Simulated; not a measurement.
Cm, dhcp: geometry optimisation

All numbers below come from an electronic-structure code, DFT, PBEsol, plane waves (420 eV) with PAW, scalar-relativistic. The PAW files were generated under PBE, with cores re-solved for the functional.

k-point mesh 10×10×3, Fermi-Dirac smearing 0.05 eV, starting moments 7.00 ×4 μB. The volume is held at 100.0 % of the element's usual volume; shape and atoms relax.

Starting structure:

```yaml
crystal:
  lattice:
    - [3.4877456949, 0.0, 0.0]
    - [-1.7438728475, 3.0204763737, 0.0]
    - [0.0, 0.0, 11.3909774396]
  atoms:
    - { symbol: Cm, position: [0.0, 0.0, 0.0], spin: 7.0 }
    - { symbol: Cm, position: [0.0, 0.0, 0.5], spin: 7.0 }
    - { symbol: Cm, position: [0.3333333333, 0.6666666667, 0.25], spin: 7.0 }
    - { symbol: Cm, position: [0.6666666667, 0.3333333333, 0.75], spin: 7.0 }
hamiltonian:
  xc: pbesol
  pseudopotentials:
    kind: paw
    paw:
      Cm: "pseudopotentials/Cm.paw"
basis:
  ecutwfc: 420
  fft_grid_basis: typed
kpoints:
  mp_grid: { grid: [10, 10, 3], shift: [0, 0, 0] }
magnetization:
  spin_polarized: true
scf:
  occupations: { method: fermi_dirac, width: 0.05 }
relax:
  max_steps: 60
  f_tol: 0.01
  cell: { fix: [volume] }
```

Task: What cell and pressure does it end with?

Result: P6_3/mmc (spin ignored) with a = 3.499 Å, c = 11.318 Å (c/a = 3.235), at -2.8 GPa.

Task: How much energy does the relaxation gain?

Result: 0.5 meV per atom.

Path of the relaxation (the plane waves are chosen anew near the end, which can shift the energy a little):

| step | E − E(final) (meV/atom) | V (Å³/atom) | P (GPa) | max force (eV/Å) |
| --- | --- | --- | --- | --- |
| 0 | 0.48 | 30.000 | -2.80 | 0.000 |
| 1 | 0.00 | 30.000 | -2.80 | 0.000 |
| 2 | 0.00 | 30.000 | -2.80 | 0.000 |

Task: Which magnetic state does it end in?

Result: ferromagnetic, net 6.94 μB per atom; moments 6.78 ×2, 6.76 ×2 μB.

With an open f shell the SCF can settle in more than one state.

The PBEsol relaxation behind this (4 atoms in its input) needed 34 s on 4 threads (processor not recorded). The program was a development build.
